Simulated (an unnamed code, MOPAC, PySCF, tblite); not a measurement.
Breaking a bond: NH, singlet (an excited spin state: the ground state is a triplet).

PM3, restricted, heats of formation (MOPAC); GFN2-xTB, 300 K electronic temperature (tblite); RHF/STO-3G = PySCF with restricted Hartree-Fock/STO-3G; FCI = full CI/cc-pVTZ, frozen core (unnamed code).

Energies relative to the lowest point of each curve between 0.85 and 1.22 Å, where full CI is lowest, in kJ/mol; the last columns give the difference from FCI:

```tsv
R / Å	PM3	GFN2-xTB	RHF/STO-3G	FCI	PM3 − FCI	GFN2-xTB − FCI	RHF/STO-3G − FCI
0.73	180.8	359.9	551.5	364.5	-183.8	-4.7	187.0
0.80	83.8	167.3	300.2	179.8	-96.0	-12.5	120.4
0.85	39.6	86.8	181.8	98.4	-58.7	-11.6	83.4
0.89	17.1	45.8	114.2	55.0	-37.8	-9.2	59.2
0.93	4.4	20.1	65.7	26.4	-22.0	-6.3	39.3
0.97	0.0	5.9	32.6	9.3	-9.3	-3.4	23.3
0.99	0.5	2.1	20.9	4.3	-3.8	-2.2	16.6
1.03	6.1	0.0	5.8	0.0	6.1	0.0	5.8
1.07	16.7	3.4	0.0	1.9	14.8	1.5	-1.9
1.11	31.1	10.8	1.9	8.4	22.7	2.4	-6.6
1.14	43.8	18.3	7.4	15.8	28.0	2.5	-8.4
1.22	82.4	43.8	35.9	42.4	39.9	1.4	-6.5
1.29	118.4	69.9	72.8	71.0	47.4	-1.1	1.9
1.39	169.3	109.7	137.6	115.1	54.2	-5.4	22.5
1.50	224.4	154.8	218.0	163.7	60.7	-8.9	54.3
1.62	287.0	203.0	310.0	213.0	74.0	-10.0	96.9
1.82	401.4	276.6	461.1	281.7	119.7	-5.1	179.3
1.99	495.6	329.7	579.5	325.5	170.1	4.2	254.0
2.26	612.1	395.5	738.9	370.3	241.7	25.2	368.6
2.55	699.8	444.7	869.0	394.8	305.1	49.9	474.3
2.97	784.9	487.0	994.7	408.3	376.6	78.7	586.3
3.45	843.0	—	1076.1	412.4	430.6	—	663.6
```

PM3 is furthest from FCI at 3.45 (430.6 kJ/mol, above); its mean absolute difference over the points is 109.2 kJ/mol.

GFN2-xTB is furthest from FCI at 2.97 (78.7 kJ/mol, above); its mean absolute difference over the points is 11.7 kJ/mol.

RHF/STO-3G is furthest from FCI at 3.45 (663.6 kJ/mol, above); its mean absolute difference over the points is 148.2 kJ/mol.

Dashes: no converged value, or the column stops at the first point that the program doubted or that broke a chosen test of continuity, which isn't proof of a fault.

The restricted form behind PM3, RHF/STO-3G keeps the bonding electrons paired and can't separate into open-shell fragments. Also computed but left out beside FCI, since their determinant holds another spin at the minimum (<S²> over 0.7 above the pure value): UHF, UMP2, UCCSD, UCCSD(T), UKS-BLYP, UKS-PBE0, UKS-PBE, UKS-B3LYP/6-31G*, UHF/STO-3G, UKS-LDA (SVWN5)/6-31G*, UHF/3-21G.
